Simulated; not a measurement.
Input file for the program: R-PBE0/def2-TZVPPD on H2O (SMILES O) with ghost functions, monomers drawn apart or pushed together. Files ending in .json are basis or fitting sets from the Basis Set Exchange.

Input:
```yaml
crystal:
  periodic: [false, false, false]
  atoms:
    - {symbol: O, position_ang: [-0.12139854, -0.06330217, 0.58278213]}
    - {symbol: H, position_ang: [0.00780982, 0.63656445, -0.06439309]}
    - {symbol: H, position_ang: [-0.47988093, 0.37229124, 1.36722086]}
basis:
  gaussian:
    orbitals: def2-TZVPPD.json
    ghost_atoms:
      - {symbol: C, position_ang: [0.45189836, -0.31402769, 3.60877839]}
      - {symbol: F, position_ang: [-0.48378331, 0.62504944, 3.15006043]}
      - {symbol: H, position_ang: [-0.07974566, -1.06698540, 4.18932993]}
      - {symbol: H, position_ang: [0.93419792, -0.76298065, 2.74204070]}
      - {symbol: H, position_ang: [1.17780314, 0.20782897, 4.23133393]}
hamiltonian:
  xc: {name: PBE0}
scf: {lower_state_search: off}
```

The head of its log:

```
WARN dft: RAYON_NUM_THREADS=2 ignored (pool sized by the plan → 2); use --threads N
Functional definition: PBE0
these checks for a lower state are left out or cut short: stability, starts, cluster_reference, orbital_swaps, neighbouring_geometries, increment
integrals: 0.07 GiB planned
806 factors; their error is unknown
mean field: 0.78 GiB planned
mean field evaluation 1: about -2074.4790 eV, gradient 5.0e1 eV
mean field evaluation 2: about -2067.1877 eV, gradient 8.1e1 eV
```

Q: Give the final energy of this run.

A: -76.3833 hartree.
